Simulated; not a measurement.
A run for the program: U-CCSD(T)/cc-pVDZ on NO, 2S+1 = 2, a point of a bond scan (R = 1.717 Å).

Input:
```yaml
crystal:
  periodic: [false, false, false]
  atoms:
    - {symbol: N, position_ang: [-0.00000000, -0.00000000, -0.61062682]}
    - {symbol: O, position_ang: [0.00000000, 0.00000000, 1.10676110]}
basis:
  gaussian:
    orbitals: cc-pVDZ
magnetization: {spin_polarized: true, initial_magnetization: 1}
correlation: {method: ccsd_t, electrons: outside_noble_gas}
scf: {omitted_lower_state_checks: [cluster_reference]}
```

The log:

```
Functional definition: HF
[...]
these checks for a lower state are left out or cut short: cluster_reference
integrals: 0.00 GiB planned
265 factors; integrals over basis functions are off by at most 1.9e-3 eV
mean field: 0.05 GiB planned
mean field evaluation 1: about -3502.7957 eV, gradient 3.7e1 eV
mean field evaluation 2: about -3502.7979 eV, gradient 3.7e1 eV
mean field evaluation 4: about -3509.2747 eV, gradient 3.8e0 eV
mean field evaluation 8: about -3510.1933 eV, gradient 1.7e0 eV
mean field evaluation 16: about -3512.6942 eV, gradient 2.9e0 eV
mean field evaluation 32: about -3514.7919 eV, gradient 2.1e-1 eV
mean field evaluation 64: about -3509.2714 eV, gradient 2.3e0 eV
mean field evaluation 96: about -3510.2216 eV, gradient 9.7e-1 eV
mean field evaluation 128: about -3510.2293 eV, gradient 9.5e-1 eV
mean field evaluation 160: about -3510.6746 eV, gradient 1.6e0 eV
mean field -3514.79286018 eV, -129.1662551993 hartree, gradient 8.4e-6 eV, S^2 2.269757; 5 other end points of the search recorded, 0 dependent functions left out
2 core orbitals not correlated
reference -3514.79286018 eV, -129.1662551993 hartree; 6, 5 occupied and 20, 21 virtual orbitals, 265 factors
second order -5.55511409 eV of doubles, -0.00000000 eV of singles
coupled cluster: 0.06 GiB planned
cycle   1  -6.20203037 eV  change   -6.5e-1 eV  update   8.1e-2
cycle   2  -6.56960547 eV  change   -3.7e-1 eV  update   4.7e-2
cycle   3  -6.79866053 eV  change   -2.3e-1 eV  update   3.9e-2
cycle   4  -6.97013733 eV  change   -1.7e-1 eV  update   2.5e-2
cycle   5  -6.99869122 eV  change   -2.9e-2 eV  update   1.2e-2
cycle   6  -7.04424844 eV  change   -4.6e-2 eV  update   7.9e-3
cycle   7  -7.05384075 eV  change   -9.6e-3 eV  update   5.6e-3
cycle   8  -7.06411256 eV  change   -1.0e-2 eV  update   3.9e-3
cycle   9  -7.07057769 eV  change   -6.5e-3 eV  update   2.4e-3
cycle  10  -7.07151274 eV  change   -9.4e-4 eV  update   1.5e-3
cycle  11  -7.07362145 eV  change   -2.1e-3 eV  update   8.7e-4
cycle  12  -7.07334421 eV  change    2.8e-4 eV  update   4.5e-4
cycle  13  -7.07354546 eV  change   -2.0e-4 eV  update   2.4e-4
cycle  14  -7.07335481 eV  change    1.9e-4 eV  update   1.5e-4
cycle  15  -7.07332758 eV  change    2.7e-5 eV  update   9.5e-5
cycle  16  -7.07333038 eV  change   -2.8e-6 eV  update   6.1e-5
cycle  17  -7.07340322 eV  change   -7.3e-5 eV  update   3.3e-5
cycle  18  -7.07344939 eV  change   -4.6e-5 eV  update   1.9e-5
cycle  19  -7.07345817 eV  change   -8.8e-6 eV  update   1.2e-5
cycle  20  -7.07343482 eV  change    2.3e-5 eV  update   7.2e-6
cycle  21  -7.07341053 eV  change    2.4e-5 eV  update   3.6e-6
cycle  22  -7.07340070 eV  change    9.8e-6 eV  update   1.7e-6
coupled cluster: 0.06 GiB planned
perturbative correction -0.27718415 eV, -0.0101863296 hartree
WARN: the results are in doubt because among natural orbitals full CI differs from the method by -0.106 eV
Total energy: -3522.14344503 eV, -129.4363842101 hartree
In doubt: among natural orbitals full CI differs from the method by -0.106 eV
Checks for a lower state left out: cluster_reference
```

Self-consistency was reached. Its determinant has ⟨S²⟩ = 2.27, a mixture of spin states.

Warnings raised: large difference.

Cost: around 2.1 core-seconds (rough).
